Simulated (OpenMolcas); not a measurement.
# doublet HF+ at 6 levels

We compute a comparison of 6 runs (U-r2SCAN/pcseg-0, UB3LYP/pcseg-0, UM06-2X/pcseg-0, UPBE/pcseg-0, USVWN5/pcseg-0, ROMP2/pcseg-0) of doublet HF+. 

Program for the calculation: OpenMolcas 26.06.

### Step 1. Starting point

The species is HF+ (2 atoms), meant as a doublet with charge +1. SMILES of the parent species: `F`. Geometry: relaxed at PBE0-D4/def2-TZVP. That shape belongs to the parent species and isn't relaxed for this state.

Bond lengths: F1–H2 0.920 Å.

### Step 2. The energy at U-r2SCAN/pcseg-0 (run 1)

Contents of mol.inp:

```
* FH Kohn-Sham DFT
>>> EXPORT MOLCAS_PRINT=2

&GATEWAY
 BasLib = $CurrDir
 Coord
 2
 angstrom
 F       -0.390000       0.144600      -0.196400
 H        0.390000      -0.144600       0.196400
 Basis = pcseg-0
 Group = NoSym

&SEWARD
 GridInput
 Grid=UltraFine
 End of Grid

&SCF
 UHF
 Charge = 1
 Spin = 2
 KSDFT = 2
 1.0 MGGA_X_R2SCAN
 1.0 MGGA_C_R2SCAN
 Thresholds = 1e-10 1e-07 1e-07 1e-05
 PrOrbitals = 1 1
```

The basis set pcseg-0 is read from a file made from the Basis Set Exchange's data (not shown).

Run with:

```bash
$ export MOLCAS_MEM=1860
$ pymolcas mol.inp > mol.log
```

Standard output:

```text
--- Start Module: gateway ---
[...]
--- Stop Module: gateway /rc=_RC_ALL_IS_WELL_ ---
--- Start Module: seward ---
[...]
      Basis functions           11
--- Stop Module: seward /rc=_RC_ALL_IS_WELL_ ---
[...]
--- Start Module: scf ---
[...]
       Convergence after  43 Iterations
[...]
::    Total KS-DFT energy                             -99.4951338333
[...]
      Total spin, S                                     0.5005125793
[...]
      Total electronic charge=    9.000000
      Total            charge=    1.000000
[...]
      Dipole Moment (debye):
      Origin of the operator (angstrom)=   -0.3507    0.1300   -0.1766
                   X=  2.2310E+00               Y= -8.2720E-01               Z=  1.1235E+00           Total=  2.6314E+00
      Center of Charge (angstrom)
[...]
--- Stop Module: scf /rc=_RC_ALL_IS_WELL_ ---
[...]
```

Run time: 12 s. Hardware: 1 thread of AMD EPYC 7R43 (Zen 3), shared host; peak memory 0.37 GiB.

### Step 3. The energy at UB3LYP/pcseg-0 (run 2)

Contents of mol.input:

```
* FH Kohn-Sham DFT

&GATEWAY
  BASLIB=$CurrDir
  COORD
  2
  angstrom
  F       -0.390000       0.144600      -0.196400
  H        0.390000      -0.144600       0.196400
  BASIS=pcseg-0
  GROUP=NoSym

&SEWARD
  GRIDINPUT
  Grid=UltraFine
  End of Grid

&SCF
  UHF
  CHARGE=1
  SPIN=2
  KSDFT=B3LYP
  THRESHOLDS=1e-10 1e-07 1e-07 1e-05
  PRORBITALS=1 1
```

The basis set pcseg-0 is read from a file made from the Basis Set Exchange's data (not shown).

Run with:

```bash
$ export MOLCAS_MEM=1860
$ pymolcas mol.input > mol.log
```

Standard output:

```text
--- Start Module: gateway ---
[...]
--- Stop Module: gateway /rc=_RC_ALL_IS_WELL_ ---
--- Start Module: seward ---
[...]
      Basis functions           11
--- Stop Module: seward /rc=_RC_ALL_IS_WELL_ ---
--- Start Module: scf ---
[...]
       Convergence after  21 Iterations
[...]
::    Total KS-DFT energy                             -99.5447020033
[...]
      Total spin, S                                     0.5004075451
[...]
      Total electronic charge=    9.000000
      Total            charge=    1.000000
[...]
      Dipole Moment (debye):
      Origin of the operator (angstrom)=   -0.3507    0.1300   -0.1766
                   X=  2.2218E+00               Y= -8.2379E-01               Z=  1.1189E+00           Total=  2.6205E+00
      Center of Charge (angstrom)
[...]
--- Stop Module: scf /rc=_RC_ALL_IS_WELL_ ---
[...]
```

It took 6 s on 1 thread of AMD EPYC 7R43 (Zen 3), shared host; peak memory 0.37 GiB.

Runs 3 to 5 aren't shown in full; the table further down has their settings and results.

### Step 4. The energy at ROMP2/pcseg-0 (run 6)

Contents of mol.input:

```
* FH ROMP2
>>> EXPORT MOLCAS_PRINT=2

&GATEWAY
 BasLib=$CurrDir
 Coord
 2
 angstrom
 F       -0.390000       0.144600      -0.196400
 H        0.390000      -0.144600       0.196400
 Basis=pcseg-0
 Group=NoSym

&SEWARD

&SCF
 UHF
 Charge=1
 Spin=2
 Thresholds=1e-10 1e-07 1e-07 1e-05
 PrOrbitals=1 1

&RASSCF
 FileOrb=$Project.UnaOrb
 Spin=2
 Nactel=1 0 0
 Inactive=4
 Ras2=1
 OutOrbitals=Canonical
 OrbListing=Nothing

&CASPT2
 IPEA=0.0
 Frozen=1
```

The basis set pcseg-0 is read from a file made from the Basis Set Exchange's data (not shown).

Run with:

```bash
$ export MOLCAS_MEM=1860
$ pymolcas mol.input > mol.log
```

Standard output:

```text
--- Start Module: gateway ---
[...]
--- Stop Module: gateway /rc=_RC_ALL_IS_WELL_ ---
[...]
      Basis functions           11
[...]
       Convergence after  21 Iterations
[...]
::    Total SCF energy                                -99.1747054003
[...]
      Total spin, S                                     0.5009957087
[...]
--- Start Module: rasscf ---
[...]
      Number of active orbitals                  1
[...]
      Spin quantum number                      0.5
[...]
      Active orbitals                            1
[...]
      Number of CSFs                             1
[...]
      Number of root(s) required                 1
[...]
      Convergence after  5 iterations
[...]
      printout of CI-coefficients larger than  0.05 for root  1
      energy=     -99.173555
      conf/sym  1     Coeff  Weight
             1  u   1.00000 1.00000
      Natural orbitals and occupation numbers for root  1
      sym 1:   1.000000
      ************************************************************************************************************************
      *                                                    Final results                                                     *
[...]
::    RASSCF root number  1 Total energy:    -99.17355470
[...]
      Total electronic charge=    9.000000
      Total            charge=    1.000000
[...]
      Dipole Moment (debye):
      Origin of the operator (angstrom)=   -0.3507    0.1300   -0.1766
                   X=  2.3376E+00               Y= -8.6670E-01               Z=  1.1772E+00           Total=  2.7570E+00
      Center of Charge (angstrom)
[...]
--- Stop Module: rasscf /rc=_RC_ALL_IS_WELL_ ---
--- Start Module: caspt2 ---
[...]
 ###    WARNING: User changed nr of frozen orbitals.                         ###
 ###############################################################################
[...]
      E2 (Variational):          -0.0946140404
      Total energy:             -99.2681687384
[...]
      Reference weight:           0.98132
[...]
::    CASPT2 Root  1     Total energy:    -99.26816874
[...]
--- Stop Module: caspt2 /rc=_RC_ALL_IS_WELL_ ---
[...]
```

It took 3.6 s on 1 thread of AMD EPYC 7R43 (Zen 3), shared host; peak memory 0.37 GiB.

### Step 5. All runs side by side

| run | level | integration grid | frozen core orbitals | energy (Eh) | HOMO energy (eV) | LUMO energy (eV) | ⟨S²⟩ | wall time |
| --- | --- | --- | --- | --- | --- | --- | --- | --- |
| 1 | U-r2SCAN/pcseg-0 | UltraFine | – | -99.495134 | -24.92 | -22.27 | 0.751 | 12 s |
| 2 | UB3LYP/pcseg-0 | UltraFine | – | -99.544702 | -26.31 | -21.42 | 0.751 | 6 s |
| 3 | UM06-2X/pcseg-0 | UltraFine | – | -99.504967 | -29.28 | -18.53 | 0.751 | 12 s |
| 4 | UPBE/pcseg-0 | UltraFine | – | -99.447232 | -24.12 | -23.25 | 0.751 | 6.9 s |
| 5 | USVWN5/pcseg-0 | UltraFine | – | -98.885257 | -24.11 | -24.08 | 0.751 | 5.7 s |
| 6 | ROMP2/pcseg-0 | – | 1 | -99.268169 | – | – | – | 3.6 s |

### Step 6. What came out

```
           quantity         value
run 6: total energy  -99.26817 Eh
```

Totals of different functionals can't be ranked against each other. All runs together took 46 s, the longest 12 s.
